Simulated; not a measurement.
Born–Oppenheimer molecular dynamics of BH₄NO (7 atoms, charge 0, multiplicity 1). It starts from a relaxed structure.

Theory: RKS PBE0/def2-SVP.

- ensemble: NVE (velocity Verlet)
- time step: 0.25 fs
- steps asked: 300
- starting velocities drawn for: 400 K
- seed: 65522

Frames 1.25 fs apart, positions in Å, forces in eV/Å.

Velocities at 40.0 fs (Å/ps):

```
B 2.33 2.40 0.75
O 1.04 -0.60 2.60
H 13.05 -17.77 17.43
H 20.02 -5.26 -1.07
N -5.16 2.78 -4.60
H -11.95 -4.10 -5.95
H 9.11 -27.61 4.23
```

```xyz
7
Properties=species:S:1:pos:R:3:forces:R:3 time_fs=40.0 energy_less_start_eV=0.086 T=267
B -0.120 0.087 0.003 1.41 -0.29 0.56
O -0.002 -0.258 1.339 -0.23 0.30 -0.45
H -0.814 -0.565 1.772 0.33 0.19 -0.37
H 0.890 0.421 -0.635 -0.31 -0.18 0.64
N -1.282 0.013 -0.737 -1.22 -0.05 -0.78
H -2.196 -0.183 -0.336 0.15 -0.06 -0.27
H -1.266 0.104 -1.756 -0.13 0.09 0.65
7
Properties=species:S:1:pos:R:3:forces:R:3 time_fs=41.2 energy_less_start_eV=0.091 T=259
B -0.116 0.090 0.004 1.04 -0.41 0.40
O -0.001 -0.259 1.342 -0.12 0.35 -0.53
H -0.796 -0.586 1.791 0.26 0.22 -0.44
H 0.912 0.413 -0.631 -0.55 -0.20 0.71
N -1.289 0.017 -0.743 -0.89 -0.13 0.33
H -2.209 -0.188 -0.345 0.41 0.00 -0.34
H -1.256 0.071 -1.748 -0.16 0.18 -0.13
7
Properties=species:S:1:pos:R:3:forces:R:3 time_fs=42.5 energy_less_start_eV=0.100 T=245
B -0.111 0.092 0.006 0.46 -0.56 0.30
O 0.001 -0.259 1.345 0.21 0.48 -0.71
H -0.773 -0.603 1.804 -0.05 0.14 -0.34
H 0.926 0.402 -0.617 -0.58 -0.16 0.64
N -1.297 0.020 -0.749 -0.26 -0.10 1.19
H -2.216 -0.194 -0.360 0.36 -0.01 -0.27
H -1.248 0.040 -1.742 -0.14 0.20 -0.80
7
Properties=species:S:1:pos:R:3:forces:R:3 time_fs=43.8 energy_less_start_eV=0.104 T=239
B -0.105 0.094 0.008 -0.24 -0.73 0.27
O 0.002 -0.259 1.346 0.56 0.63 -0.88
H -0.751 -0.619 1.811 -0.40 0.01 -0.18
H 0.932 0.389 -0.594 -0.42 -0.05 0.43
N -1.305 0.023 -0.753 0.59 0.03 1.22
H -2.219 -0.199 -0.379 0.03 -0.09 -0.07
H -1.242 0.012 -1.746 -0.13 0.20 -0.79
7
Properties=species:S:1:pos:R:3:forces:R:3 time_fs=45.0 energy_less_start_eV=0.115 T=223
B -0.100 0.094 0.011 -1.00 -0.90 0.30
O 0.004 -0.258 1.347 0.69 0.67 -0.88
H -0.736 -0.634 1.816 -0.55 -0.03 -0.12
H 0.932 0.375 -0.564 -0.09 0.09 0.13
N -1.313 0.026 -0.757 1.42 0.14 0.55
H -2.220 -0.206 -0.398 -0.33 -0.18 0.15
H -1.239 -0.013 -1.762 -0.14 0.21 -0.12
7
Properties=species:S:1:pos:R:3:forces:R:3 time_fs=46.2 energy_less_start_eV=0.143 T=179
B -0.095 0.093 0.014 -1.68 -1.02 0.34
O 0.006 -0.257 1.348 0.51 0.53 -0.64
H -0.728 -0.649 1.818 -0.41 0.06 -0.23
H 0.930 0.362 -0.532 0.29 0.24 -0.20
N -1.319 0.030 -0.759 1.85 0.13 -0.12
H -2.226 -0.216 -0.416 -0.40 -0.20 0.25
H -1.237 -0.035 -1.779 -0.16 0.27 0.60
7
Properties=species:S:1:pos:R:3:forces:R:3 time_fs=47.5 energy_less_start_eV=0.172 T=135
B -0.094 0.091 0.018 -2.08 -1.06 0.28
O 0.009 -0.255 1.347 0.15 0.28 -0.28
H -0.726 -0.664 1.817 -0.12 0.24 -0.40
H 0.932 0.353 -0.503 0.52 0.34 -0.44
N -1.323 0.033 -0.762 1.74 -0.01 -0.27
H -2.238 -0.229 -0.430 -0.07 -0.11 0.20
H -1.238 -0.053 -1.788 -0.14 0.32 0.91
7
Properties=species:S:1:pos:R:3:forces:R:3 time_fs=48.8 energy_less_start_eV=0.180 T=121
B -0.095 0.087 0.021 -2.05 -0.95 0.06
O 0.012 -0.253 1.347 -0.14 0.06 0.03
H -0.725 -0.675 1.811 0.07 0.35 -0.47
H 0.942 0.349 -0.481 0.46 0.35 -0.52
N -1.325 0.037 -0.765 1.30 -0.18 0.14
H -2.250 -0.243 -0.441 0.41 0.04 0.11
H -1.240 -0.066 -1.784 -0.06 0.33 0.66
7
Properties=species:S:1:pos:R:3:forces:R:3 time_fs=50.0 energy_less_start_eV=0.176 T=128
B -0.098 0.082 0.025 -1.60 -0.72 -0.29
O 0.015 -0.250 1.346 -0.23 -0.03 0.16
H -0.724 -0.681 1.797 0.03 0.33 -0.37
H 0.959 0.349 -0.466 0.11 0.28 -0.45
N -1.326 0.040 -0.768 0.91 -0.29 0.90
H -2.257 -0.257 -0.450 0.72 0.15 0.07
H -1.244 -0.074 -1.770 0.06 0.29 -0.02
7
Properties=species:S:1:pos:R:3:forces:R:3 time_fs=51.2 energy_less_start_eV=0.177 T=127
B -0.104 0.076 0.029 -0.92 -0.42 -0.67
O 0.018 -0.248 1.345 -0.15 -0.01 0.15
H -0.723 -0.682 1.778 -0.19 0.18 -0.13
H 0.976 0.355 -0.458 -0.36 0.16 -0.32
N -1.326 0.043 -0.769 0.77 -0.30 1.55
H -2.253 -0.268 -0.458 0.66 0.16 0.13
H -1.246 -0.078 -1.757 0.18 0.23 -0.71
7
Properties=species:S:1:pos:R:3:forces:R:3 time_fs=52.5 energy_less_start_eV=0.179 T=124
B -0.112 0.069 0.032 -0.22 -0.10 -0.98
O 0.020 -0.246 1.345 -0.08 0.01 0.11
H -0.725 -0.681 1.757 -0.40 0.02 0.12
H 0.989 0.362 -0.454 -0.74 0.04 -0.20
N -1.325 0.046 -0.770 0.93 -0.26 1.54
H -2.240 -0.277 -0.464 0.27 0.06 0.27
H -1.246 -0.079 -1.754 0.24 0.22 -0.86
7
Properties=species:S:1:pos:R:3:forces:R:3 time_fs=53.8 energy_less_start_eV=0.173 T=132
B -0.119 0.063 0.033 0.37 0.19 -1.15
O 0.023 -0.244 1.345 -0.22 -0.08 0.16
H -0.732 -0.679 1.738 -0.40 -0.01 0.24
H 0.991 0.370 -0.454 -0.93 -0.05 -0.13
N -1.323 0.048 -0.768 1.19 -0.24 0.82
H -2.223 -0.286 -0.466 -0.23 -0.09 0.40
H -1.242 -0.076 -1.763 0.21 0.28 -0.34
```

Of the whole run (75 fs, mean temperature of the second half 204 K): The conserved energy stayed within 0.028 meV per atom of its start (net change 0.019 meV per atom), so the integration is sound. The temperature averaged 0.51 of the 400 K drawn at the start: a run that starts near a minimum puts about half its kinetic energy into the potential. A run of 0.075 ps of so small a system gives no equilibrium averages.

Run time: 2.9 min on 1 thread of AMD EPYC 9R45 96-Core Processor (Zen 5), with other jobs on the host, peak memory 0.12 GiB.
